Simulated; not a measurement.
Input for the program: R-B3LYP/def2-TZVPPD on CH5N (SMILES CN) with ghost functions, monomers drawn apart or pushed together. Files ending in .json are basis or fitting sets from the Basis Set Exchange.

Input:
```yaml
crystal:
  periodic: [false, false, false]
  atoms:
    - {symbol: C, position_ang: [-0.78054523, 0.25132980, 3.01507899]}
    - {symbol: N, position_ang: [0.47939848, -0.31151889, 2.51099668]}
    - {symbol: H, position_ang: [-1.54851171, 0.12915341, 2.25254818]}
    - {symbol: H, position_ang: [-0.64545632, 1.31924028, 3.18081043]}
    - {symbol: H, position_ang: [-1.12375654, -0.21235776, 3.94347489]}
    - {symbol: H, position_ang: [0.39403900, -1.30189789, 2.31231168]}
    - {symbol: H, position_ang: [1.23494436, -0.19346955, 3.17645190]}
basis:
  gaussian:
    orbitals: def2-TZVPPD.json
    ghost_atoms:
      - {symbol: Cl, position_ang: [0.97051337, 1.14427676, 0.16513436]}
      - {symbol: H, position_ang: [0.76777779, 0.40121633, 1.31594875]}
hamiltonian:
  xc: {name: B3LYP}
scf: {lower_state_search: off}
```

Question: Give the final energy of this run.

Answer: -95.9057 hartree.
